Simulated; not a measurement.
# doublet H2N−: an attempt with the program

Aim: a geometry optimisation of H2N−.

Program for the calculation: unnamed code.

**1. The molecule**

The species is H2N− (3 atoms), typed as a doublet with charge -1. SMILES of the parent species: `[NH2-]`. Geometry: relaxed at PBE0-D4/def2-TZVPD. That shape belongs to the parent species and isn't relaxed for this state. The run starts from this shape.

Bond lengths: N1–H2 1.027 Å, N1–H3 1.027 Å. Angles: H2–N1–H3 101.8°.

**2. The run**

Contents of run.yaml:

```yaml
crystal:
  periodic: [false, false, false]
  atoms:
    - {symbol: N, position_ang: [0.342200, -0.203000, 0.168700]}
    - {symbol: H, position_ang: [0.125500, 0.801200, 0.156000]}
    - {symbol: H, position_ang: [-0.467700, -0.598200, -0.324700]}
basis:
  gaussian:
    orbitals: LANL2DZ.json
    nuclear_model: gaussian
correlation:
  method: ccsdtq
  frozen_orbitals: {H: 0, "N": 1}
magnetization:
  spin_polarized: false
  initial_magnetization: 1
relax:
  max_steps: 40
total_charge: -1
```

Run with:

```console
dft run run.yaml --threads 1 --pin off --max-ram 2610MiB --events-out events.jsonl --progress --plain --runs-dir runs
```

What it wrote:

```text
Error: a molecule whose nuclei and cores have a total charge of 9 cannot have a net charge of -1 together with 1 unpaired electrons
```

It took 0.02 s on 1 thread of Arm Neoverse V2, shared host.

**3. What went wrong**

The program refused the input.

The telling line is `Error: a molecule whose nuclei and cores have a total charge of 9 cannot have a net charge of -1 together with 1 unpaired electrons`. Cause: the electron count doesn't fit the spin or reference typed: an even count needs an odd multiplicity, an odd count an even one. To mend it: multiplicity 1 in place of 2.
